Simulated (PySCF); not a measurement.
Gas-phase reaction: 5 CHF₃ + C₂H₃ (vinyl) = 5 CF₃ + 2 CH₄

Energies from PySCF, thermal terms from the rigid-rotor harmonic-oscillator model, ideal gas at 1 bar. 'Table' is the NASA 1993 thermochemical table (part measured, part estimated). † marks an energy on the PBE0/def2-TZVP geometry and frequencies. Open shells (unrestricted): C₂H₃ (vinyl) (multiplicity 2), CF₃ (multiplicity 2); the rest are closed-shell singlets. B3LYP is the form with VWN-RPA correlation. The harmonic model lacks anharmonicity and excited electronic states, which grow with temperature; levels with a mode under 35 cm⁻¹ are left out. The table's entry may be an old estimate for CHF₃, C₂H₃ (vinyl), CF₃ (not checked at source).

```csv
level,"ΔH°(298 K), kJ",minus table,"ΔG°(1800 K), kJ"
table,666.0,-,359.9
B3LYP/def2-TZVP†,625.8,-40.2,327.7
BLYP/def2-TZVP†,602.7,-63.3,304.7
M06-2X/def2-TZVP†,679.9,13.9,381.9
PBE0/def2-QZVP†,621.8,-44.2,323.7
PBE0/def2-SVP†,621.6,-44.4,323.6
ωB97M-V/def2-TZVP†,692.9,26.9,394.9
```
